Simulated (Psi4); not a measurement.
# S2F2 (Thio-thionyl fluoride), step by step, part 2 of 2

Psi4 1.11.

## (4) The doublet cation: a structure relaxation at UHF/def2-SVP (density fitting) (run 3)

f2s2.xyz reads:

```xyz
4
F2S2
F      0.726979     0.326557     1.187777
S     -0.473435    -0.095658     0.245074
F      0.311455    -1.368395    -0.276493
S     -0.569050     1.139033    -1.156998
```

calc.py reads:

```python
import psi4

psi4.set_memory('1600 MB')
psi4.set_num_threads(1)
psi4.set_output_file('f2s2.out', False)

with open('f2s2.xyz') as f:
    atoms = ''.join(f.readlines()[2:])
geom = psi4.geometry('1 2\n' + atoms + 'symmetry c1')

psi4.set_options({
    'reference': 'uhf',
})

E, wfn = psi4.optimize("hf/def2-SVP", return_wfn=True)
print(f'hf/def2-SVP energy: {E:.10f} Eh')
print(geom.to_string(dtype='xyz', units='Angstrom'))
```

Run with:

```
$ python calc.py
```

f2s2.out:

```text
Psi4 1.11 release

gradient() will perform analytic gradient computation.

   => Loading Basis Set <=

    Name: DEF2-SVP
    Role: ORBITAL
    Keyword: BASIS

         ---------------------------------------------------------
                                   SCF
                              UHF Reference
                        1 Threads,   1525 MiB Core
         ---------------------------------------------------------

  ==> Geometry <==

    Molecular point group: c1
    Full point group: C1

    Geometry (in Angstrom), charge = 1, multiplicity = 2:

       Center              X                  Y                   Z               Mass
    ------------   -----------------  -----------------  -----------------  -----------------
         F            0.860407391684     0.193483867135     1.303953652856    18.998403162730
         S           -0.340006608316    -0.228731132865     0.361250652856    31.972071174400
         F            0.444883391684    -1.501468132865    -0.160316347144    18.998403162730
         S           -0.435621608316     1.005959867135    -1.040821347144    31.972071174400

  Running in c1 symmetry.

  Rotational constants: A =      0.27897  B =      0.13226  C =      0.10178 [cm^-1]
  Rotational constants: A =   8363.22353  B =   3965.04718  C =   3051.36222 [MHz]
  Nuclear repulsion =  241.905863880206965

  Charge       = 1
  Multiplicity = 2
  Electrons    = 49
  Nalpha       = 25
  Nbeta        = 24

  ==> Algorithm <==

  SCF Algorithm Type is DF.
  DIIS enabled.
  MOM disabled.
  Fractional occupation disabled.
  Guess Type is SAD.
  Energy threshold   = 1.00e-08
  Density threshold  = 1.00e-08
  Integral threshold = 1.00e-12

  ==> Primary Basis <==

  Basis Set: DEF2-SVP
    Blend: DEF2-SVP
    Number of shells: 28
    Number of basis functions: 64
    Number of Cartesian functions: 68
    Spherical Harmonics?: true
    Max angular momentum: 2

   => Loading Basis Set <=

    Name: (DEF2-SVP AUX)
    Role: JKFIT
    Keyword: DF_BASIS_SCF

  ==> Integral Setup <==

  DFHelper Memory: AOs need 0.014 GiB; user supplied 1.118 GiB.
  SCF_SUBTYPE=INCORE selected. In-core MEM_DF algorithm will be used.
  Using in-core AOs.

  ==> MemDFJK: Density-Fitted J/K Matrices <==

    J tasked:                   Yes
    K tasked:                   Yes
    wK tasked:                   No
    Memory [MiB]:              1144
    Algorithm:                 Core
    Schwarz Cutoff:           1E-12
    Mask sparsity (%):       1.6602
    Fitting Condition:        1E-10

   => Auxiliary Basis Set <=

  Basis Set: (DEF2-SVP AUX)
    Blend: DEF2-UNIVERSAL-JKFIT
    Number of shells: 126
    Number of basis functions: 410
    Number of Cartesian functions: 496
    Spherical Harmonics?: true
    Max angular momentum: 4

  Minimum eigenvalue in the overlap matrix is 1.2353431831E-02.
  Reciprocal condition number of the overlap matrix is 3.5765090349E-03.
    Using symmetric orthogonalization.

  ==> Pre-Iterations <==

  SCF Guess: Superposition of Atomic Densities via on-the-fly atomic UHF (no occupation information).

   -------------------------
    Irrep   Nso     Nmo
   -------------------------
     A         64      64
   -------------------------
    Total      64      64
   -------------------------

  ==> Iterations <==

                           Total Energy        Delta E     RMS |[F,P]|

   @DF-UHF iter SAD:  -993.35519987649400   -9.93355e+02   0.00000e+00
   @DF-UHF iter   1:  -992.86374487996136    4.91455e-01   9.21039e-03 DIIS/ADIIS
   @DF-UHF iter   2:  -992.98705942646768   -1.23315e-01   6.17626e-03 DIIS/ADIIS
   @DF-UHF iter   3:  -993.06163569574892   -7.45763e-02   1.05456e-03 DIIS/ADIIS
   @DF-UHF iter   4:  -993.06986019151634   -8.22450e-03   5.43468e-04 DIIS/ADIIS
   @DF-UHF iter   5:  -993.07351490075723   -3.65471e-03   3.01715e-04 DIIS/ADIIS
   @DF-UHF iter   6:  -993.07494071199312   -1.42581e-03   1.81002e-04 DIIS/ADIIS
   @DF-UHF iter   7:  -993.07543894381160   -4.98232e-04   1.09041e-04 DIIS/ADIIS
   @DF-UHF iter   8:  -993.07567224011598   -2.33296e-04   4.87958e-05 DIIS
   @DF-UHF iter   9:  -993.07571636102102   -4.41209e-05   2.15066e-05 DIIS
   @DF-UHF iter  10:  -993.07572446310758   -8.10209e-06   8.03029e-06 DIIS
   @DF-UHF iter  11:  -993.07572523884892   -7.75741e-07   3.51289e-06 DIIS
   @DF-UHF iter  12:  -993.07572538853753   -1.49689e-07   1.49327e-06 DIIS
   @DF-UHF iter  13:  -993.07572541554384   -2.70063e-08   5.85018e-07 DIIS
   @DF-UHF iter  14:  -993.07572541979835   -4.25450e-09   2.31165e-07 DIIS
   @DF-UHF iter  15:  -993.07572542036939   -5.71049e-10   1.14432e-07 DIIS
   @DF-UHF iter  16:  -993.07572542050650   -1.37106e-10   5.21373e-08 DIIS
   @DF-UHF iter  17:  -993.07572542054265   -3.61524e-11   2.85340e-08 DIIS
   @DF-UHF iter  18:  -993.07572542055425   -1.15961e-11   1.46313e-08 DIIS
   @DF-UHF iter  19:  -993.07572542055675   -2.50111e-12   5.94548e-09 DIIS
  Energy and wave function converged.

  ==> Post-Iterations <==

   @Spin Contamination Metric:   1.740083112E-02
   @S^2 Expected:                7.500000000E-01
   @S^2 Observed:                7.674008311E-01
   @S   Expected:                5.000000000E-01
   @S   Observed:                5.000000000E-01

    Orbital Energies [Eh]
    ---------------------

    Alpha Occupied:

       1A    -92.460533     2A    -92.285854     3A    -26.608996
       4A    -26.608943     5A     -9.477929     6A     -9.325604
       7A     -7.164195     8A     -7.163004     9A     -7.160294
[... 4 lines of this table left out ...]
      22A     -0.922167    23A     -0.809480    24A     -0.746494
      25A     -0.728785

    Alpha Virtual:

[... 23 lines left out ...]
    Final Occupation by Irrep:
[... 13 lines left out ...]
    Total Energy =                       -993.0757254205567506
[... 129 lines left out ...]
	Measures of convergence in internal coordinates in au.
[... 119 lines left out ...]
   @DF-UHF iter   1:  -993.08326534494086    1.06247e-02   5.47644e-04 DIIS/ADIIS
[... 4 lines left out ...]
   @DF-UHF iter   6:  -993.08451260323227   -6.03801e-06   1.49287e-05 DIIS
[... 4 lines left out ...]
   @DF-UHF iter  11:  -993.08451744496517   -2.12947e-09   1.43872e-07 DIIS
[... 7 lines left out ...]
   @Spin Contamination Metric:   1.418725514E-02
[... 5 lines left out ...]
    Final Occupation by Irrep:
[... 13 lines left out ...]
    Total Energy =                       -993.0845174452542778
[... 108 lines left out ...]
	Measures of convergence in internal coordinates in au.
[... 77 lines left out ...]
   @DF-UHF iter   1:  -993.08680424812371    1.36360e-02   4.24533e-04 DIIS/ADIIS
[... 4 lines left out ...]
   @DF-UHF iter   6:  -993.08758177923391   -8.66606e-06   1.36003e-05 DIIS
[... 4 lines left out ...]
   @DF-UHF iter  11:  -993.08758584989778   -4.31749e-09   2.07112e-07 DIIS
[... 4 lines left out ...]
  Energy and wave function converged.
[... 7 lines left out ...]
   @S   Observed:                5.000000000E-01
[... 14 lines left out ...]
    Two-Electron Energy =                 608.1898836757542313
[... 107 lines left out ...]
	                                 ==> Convergence Check <==
[... 78 lines left out ...]
   @DF-UHF iter   0:  -993.06222622084226   -9.93062e+02   9.16692e-04
[... 4 lines left out ...]
   @DF-UHF iter   5:  -993.08804842477298   -6.86147e-07   5.16284e-06 DIIS
[... 4 lines left out ...]
   @DF-UHF iter  10:  -993.08804900909468   -1.65721e-09   1.36971e-07 DIIS
[... 7 lines left out ...]
   @Spin Contamination Metric:   1.128626472E-02
[... 5 lines left out ...]
    Final Occupation by Irrep:
[... 13 lines left out ...]
    Total Energy =                       -993.0880490094658626
[... 108 lines left out ...]
	Measures of convergence in internal coordinates in au.
[... 77 lines left out ...]
   @DF-UHF iter   1:  -993.08812439911219   -1.15381e-02   6.18443e-05 DIIS
[... 4 lines left out ...]
   @DF-UHF iter   6:  -993.08814626747028   -2.51640e-07   2.05347e-06 DIIS
[... 4 lines left out ...]
   @DF-UHF iter  11:  -993.08814636116790   -1.92131e-10   3.70953e-08 DIIS
[... 7 lines left out ...]
   @S^2 Expected:                7.500000000E-01
[... 11 lines left out ...]
  @DF-UHF Final Energy:  -993.08814636119223
[... 30 lines left out ...]
 Dipole X            :          0.3463433           -1.2015829           -0.8552396
[... 89 lines left out ...]
	   Step    Total Energy     Delta E     Max Force     RMS Force      Max Disp      RMS Disp
[... 84 lines left out ...]
   @DF-UHF iter   2:  -993.02467380726989   -2.32296e-01   4.32353e-03 DIIS/ADIIS
[... 4 lines left out ...]
   @DF-UHF iter   7:  -993.08311360199286   -1.07715e-03   1.46546e-04 DIIS/ADIIS
[... 4 lines left out ...]
   @DF-UHF iter  12:  -993.08519986292777   -5.69775e-04   8.16915e-05 DIIS
[... 4 lines left out ...]
   @DF-UHF iter  17:  -993.08768121154378    3.19075e-05   1.48683e-04 DIIS/ADIIS
[... 4 lines left out ...]
   @DF-UHF iter  22:  -993.08810394682575   -5.48718e-05   8.20293e-05 DIIS
[... 4 lines left out ...]
   @DF-UHF iter  27:  -993.08815291531573   -1.81106e-07   1.73676e-06 DIIS
[... 4 lines left out ...]
   @DF-UHF iter  32:  -993.08815297340470   -1.60298e-11   2.58413e-08 DIIS
[... 7 lines left out ...]
   @Spin Contamination Metric:   1.093030956E-02
[... 5 lines left out ...]
    Final Occupation by Irrep:
[... 13 lines left out ...]
    Total Energy =                       -993.0881529734324431
[... 108 lines left out ...]
	Measures of convergence in internal coordinates in au.
[... 77 lines left out ...]
   @DF-UHF iter   1:  -993.08815336114230   -8.19838e-04   4.99527e-06 DIIS
[... 4 lines left out ...]
   @DF-UHF iter   6:  -993.08815350027601   -1.74236e-09   1.56461e-07 DIIS
[... 4 lines left out ...]
  Energy and wave function converged.
[... 7 lines left out ...]
   @S   Observed:                5.000000000E-01
[... 15 lines left out ...]
      26A     -0.161635    27A     -0.156428    28A     -0.084342
      29A      0.203347    30A      0.300764    31A      0.379220
      32A      0.404531    33A      0.432213    34A      0.529934
[... 9 lines of this table left out ...]
      62A      3.328900    63A      3.577663    64A      3.748913

    Beta Occupied:

       1A    -92.463852     2A    -92.257698     3A    -26.625931
       4A    -26.625857     5A     -9.480333     6A     -9.293382
       7A     -7.167131     8A     -7.166195     9A     -7.162983
[... 4 lines of this table left out ...]
      22A     -0.902057    23A     -0.752047    24A     -0.673260

    Beta Virtual:

      25A     -0.281187    26A     -0.161257    27A     -0.134133
      28A     -0.059388    29A      0.217335    30A      0.315397
      31A      0.404116    32A      0.407536    33A      0.455212
[... 9 lines of this table left out ...]
      61A      3.248028    62A      3.330643    63A      3.579687
      64A      3.750744

    Final Occupation by Irrep:
              A
    DOCC [    24 ]
    SOCC [     1 ]
    NA   [    25 ]
    NB   [    24 ]

  @DF-UHF Final Energy:  -993.08815350086570

   => Energetics <=

    Nuclear Repulsion Energy =            239.9489077830045858
    One-Electron Energy =               -1839.1290520330462641
    Two-Electron Energy =                 606.0919907491759204
    Total Energy =                       -993.0881535008657011

  UHF NO Occupations:
  HONO-2 :   23  A 1.9993087
  HONO-1 :   24  A 1.9956662
  HONO-0 :   25  A 1.0000000
  LUNO+0 :   26  A 0.0043338
  LUNO+1 :   27  A 0.0006913
  LUNO+2 :   28  A 0.0002918
  LUNO+3 :   29  A 0.0001164

Computation Completed

Properties will be evaluated at   0.000000,   0.000000,   0.000000 [a0]

Properties computed using the SCF density matrix

 Multipole Moments:

 ------------------------------------------------------------------------------------
     Multipole            Electronic (a.u.)      Nuclear  (a.u.)        Total (a.u.)
 ------------------------------------------------------------------------------------

 L = 1.  Multiply by 2.5417464519 to convert [e a0] to [Debye]
 Dipole X            :         -1.1312244            1.5781934            0.4469690
 Dipole Y            :         -0.3503156            1.2222236            0.8719081
 Dipole Z            :          0.0000005           -0.0000009           -0.0000005
 Magnitude           :                                                    0.9797984

 ------------------------------------------------------------------------------------

	total time  =          1 seconds =       0.02 minutes

         ------------------------------------------------------------
                                   SCF GRAD
         ------------------------------------------------------------

  ==> Geometry <==

    Molecular point group: c1
    Full point group: C1

    Geometry (in Angstrom), charge = 1, multiplicity = 2:

       Center              X                  Y                   Z               Mass
    ------------   -----------------  -----------------  -----------------  -----------------
         F           -0.822804605616    -0.637215726123     1.147253642781    18.998403162730
         S           -0.518011040360     0.327790216764     0.000001284509    31.972071174400
         F           -0.822800937620    -0.637214887339    -1.147252653956    18.998403162730
         S            1.495860657506     0.429500309251    -0.000001872087    31.972071174400

  Nuclear repulsion =  239.948907783004586

   => Auxiliary Basis Set <=

  Basis Set: (DEF2-SVP AUX)
    Blend: DEF2-UNIVERSAL-JKFIT
    Number of shells: 126
    Number of basis functions: 410
    Number of Cartesian functions: 496
    Spherical Harmonics?: true
    Max angular momentum: 4

  -Total Gradient:
     Atom            X                  Y                   Z
    ------   -----------------  -----------------  -----------------
       1        0.000004092180     0.000001375510    -0.000007116027
       2        0.000079516055     0.000005278863    -0.000000077889
       3        0.000004280702     0.000001377821     0.000007269313
       4       -0.000087888934    -0.000008032192    -0.000000075395

	total time  =          0 seconds =       0.00 minutes

    			-----------------------------------------

    			 OPTKING 3.0: for geometry optimizations

    			        with contributions from

    			-----------------------------------------

	                            ===> Fragment 1 <==

	 Z (Atomic Numbers)          Masses                          Geom
	       9.000000            18.998403         -1.55487536 -1.20416321  2.16799518
	      16.000000            31.972071         -0.97889900  0.61943374  0.00000243
	       9.000000            18.998403         -1.55486843 -1.20416162 -2.16799331
	      16.000000            31.972071          2.82676696  0.81163796 -0.00000354

	 - Coordinate -           - BOHR/RAD -       - ANG/DEG -
	 R(1,2)           =         2.890925           1.529812
	 R(2,3)           =         2.890925           1.529812
	 R(2,4)           =         3.810516           2.016438
[... 5 lines of this table left out ...]
	 O(4,2,1,3)       =         1.214406          69.580310

	        --- Internal Coordinate Step in ANG or DEG, aJ/ANG or AJ/DEG ---
	-------------------------------------------------------------------------------
	           Coordinate      Previous         Force          Change          New
	           ----------      --------        ------          ------        ------
	               R(1,2)       1.52981        0.00006       -0.00000       1.52981
	               R(2,3)       1.52981        0.00006       -0.00000       1.52981
	               R(2,4)       2.01644        0.00073        0.00025       2.01669
[... 5 lines of this table left out ...]
	           O(4,2,1,3)      69.58031       -0.00000        0.00581      69.58612
	-------------------------------------------------------------------------------

	                                 ==> Convergence Check <==

	Measures of convergence in internal coordinates in au.

	Criteria marked as inactive (o), active & met (*), and active & unmet ( ).

	----------------------------------------------------------------------------------------------
	   Step    Total Energy     Delta E     Max Force     RMS Force      Max Disp      RMS Disp
	----------------------------------------------------------------------------------------------
	  Convergence Criteria     1.00e-06 *    3.00e-04 *             o    1.20e-03 *             o
	----------------------------------------------------------------------------------------------
	     7    -993.08815350   -5.27e-07 *    8.82e-05 *    2.97e-05 o    4.76e-04 *    1.68e-04 o  ~
	----------------------------------------------------------------------------------------------

Next Geometry in Ang
	Fragment 1 (Ang)

	    F  -0.8228146459  -0.6372235499   1.1472711157
	    S  -0.5181264629   0.3277915857   0.0000010661
	    F  -0.8228118547  -0.6372229573  -1.1472703708
	    S   1.4959970374   0.4295148340  -0.0000014097

    Final optimized geometry and variables:
    Molecular point group: c1
    Full point group: C1

    Geometry (in Angstrom), charge = 1, multiplicity = 2:

    F           -0.822804605616    -0.637215726123     1.147253642781
    S           -0.518011040360     0.327790216764     0.000001284509
    F           -0.822800937620    -0.637214887339    -1.147252653956
    S            1.495860657506     0.429500309251    -0.000001872087

[set-up sections that repeat, and orbital energies of the middle runs, are left out above]
```

The script printed:

```text
Optimizer: Optimization complete!
hf/def2-SVP energy: -993.0881535009 Eh
4
1 2 F2S2
F                    -0.822804605616    -0.637215726123     1.147253642781
S                    -0.518011040360     0.327790216764     0.000001284509
F                    -0.822800937620    -0.637214887339    -1.147252653956
S                     1.495860657506     0.429500309251    -0.000001872087
```

Wall time 18 s (1 thread of Intel Xeon Platinum 8259CL at 2.50GHz (Skylake/Cascade Lake), shared host); peak memory 0.24 GiB.

Steps, from the record of the run:

```csv
step,energy from the first frame kept (eV),largest force (eV/Å)
0,0.0000,5.1577
1,-0.2392,2.4180
2,-0.3227,0.7367
3,-0.3353,0.3271
4,-0.3380,0.0851
5,-0.3382,0.0214
6,-0.3382,0.0045
```

After the run. Bond lengths: F1–S2 1.530 Å, S2–F3 1.530 Å, S2–S4 2.016 Å. Angles: F1–S2–F3 97.2°, F1–S2–S4 103.3°, F3–S2–S4 103.3°.

## (5) A single-point energy at HF/def2-SVP (density fitting) (run 4)

run.py reads:

```python
import psi4

psi4.set_memory('1600 MB')
psi4.set_num_threads(1)
psi4.core.set_output_file('run.log', False)

molecule = psi4.geometry("""
0 1
F     -1.80701848    -0.95269220     1.94845314
S     -1.23104130     0.87090485    -0.21953893
F     -1.80701092    -0.95269031    -2.38753479
S      2.57462334     1.06310890    -0.21954649
units au
symmetry c1
""")

psi4.set_options({
    'reference': 'rhf',
})

result, w = psi4.energy('hf/def2-SVP', return_wfn=True)
print(f'hf/def2-SVP energy: {result:.10f} Eh')
```

Run with:

```
$ python run.py
```

run.log, shortened:

```text
[...]
  Running in c1 symmetry.
[...]
  Nuclear repulsion =  239.948947421063878
[...]
  Multiplicity = 1
[...]
  Nalpha       = 25
  Nbeta        = 25
[...]
    Number of basis functions: 64
[...]
   @DF-RHF iter   1:  -993.25706482329429    5.96224e-02   8.36290e-03 ADIIS/DIIS
[...]
   @DF-RHF iter   9:  -993.41141290563030   -1.01116e-07   9.79421e-07 DIIS
[...]
    Orbital Energies [Eh]
    ---------------------
    Doubly Occupied:
       1A    -92.199072     2A    -91.912521     3A    -26.384140
       4A    -26.384063     5A     -9.214477     6A     -8.948190
       7A     -6.901894     8A     -6.900459     9A     -6.896413
      10A     -6.636581    11A     -6.631698    12A     -6.631238
      13A     -1.737103    14A     -1.672991    15A     -1.100412
      16A     -0.921925    17A     -0.845784    18A     -0.822537
      19A     -0.785406    20A     -0.756412    21A     -0.718807
      22A     -0.652784    23A     -0.494661    24A     -0.380110
      25A     -0.371117
[...]
  @DF-RHF Final Energy:  -993.41141290563030
   => Energetics <=
    Nuclear Repulsion Energy =            239.9489474210638775
    One-Electron Energy =               -1852.9192014079137607
    Two-Electron Energy =                 619.5588410812196116
    Total Energy =                       -993.4114129056303000
[...]
 Multipole Moments:
 ------------------------------------------------------------------------------------
     Multipole            Electronic (a.u.)      Nuclear  (a.u.)        Total (a.u.)
 ------------------------------------------------------------------------------------
 L = 1.  Multiply by 2.5417464519 to convert [e a0] to [Debye]
 Dipole X            :         -2.5319104            1.5781933           -0.9537171
 Dipole Y            :         -0.8889490            1.2222236            0.3332745
 Dipole Z            :          0.0000041           -0.0000012            0.0000029
 Magnitude           :                                                    1.0102713
[...]
```

On the terminal:

```text
hf/def2-SVP energy: -993.4114129056 Eh
```

Run time: 3.6 s. Hardware: 1 thread of Intel Xeon Platinum 8259CL at 2.50GHz (Skylake/Cascade Lake), shared host; peak memory 0.2 GiB.

## (6) Summary of results

What follows sums up all 2 parts.

| quantity | value |
| --- | --- |
| run 1, HF/def2-SVP: total energy at the end | -993.42509 Eh |
| run 1, HF/def2-SVP: dipole moment | 1.62 D |
| run 1, HF/def2-SVP: HOMO energy | -10.72 eV |
| run 1, HF/def2-SVP: LUMO energy | 1.91 eV |
| run 1, HF/def2-SVP: HOMO–LUMO gap | 12.62 eV |
| doublet cation, run 2: total energy | -993.07573 Eh |
| doublet cation, run 2: HOMO energy (highest over α and β) | -19.16 eV |
| doublet cation, run 2: LUMO energy (lowest over α and β) | -8.41 eV |
| doublet cation, run 2: ⟨S²⟩ | 0.767 |
| doublet cation, run 3: total energy at the end | -993.08815 Eh |
| doublet cation, run 3: HOMO energy (highest over α and β) | -18.32 eV |
| doublet cation, run 3: LUMO energy (lowest over α and β) | -7.65 eV |
| doublet cation, run 3: ⟨S²⟩ | 0.761 |
| run 4, HF/def2-SVP: total energy | -993.41141 Eh |
| run 4, HF/def2-SVP: dipole moment | 2.57 D |
| run 4, HF/def2-SVP: HOMO energy | -10.10 eV |
| run 4, HF/def2-SVP: LUMO energy | 2.30 eV |
| run 4, HF/def2-SVP: HOMO–LUMO gap | 12.40 eV |
| adiabatic ionisation energy (to the doublet cation, no zero-point term) | 9.169 eV |

In words: The adiabatic ionisation energy (to the doublet cation, no zero-point term) is 9.17 eV (885 kJ/mol). The optimisation (run 1, HF/def2-SVP) took 5 steps and changed the energy by -0.018 eV. The optimisation (doublet cation, run 3) took 7 steps and changed the energy by -0.338 eV.
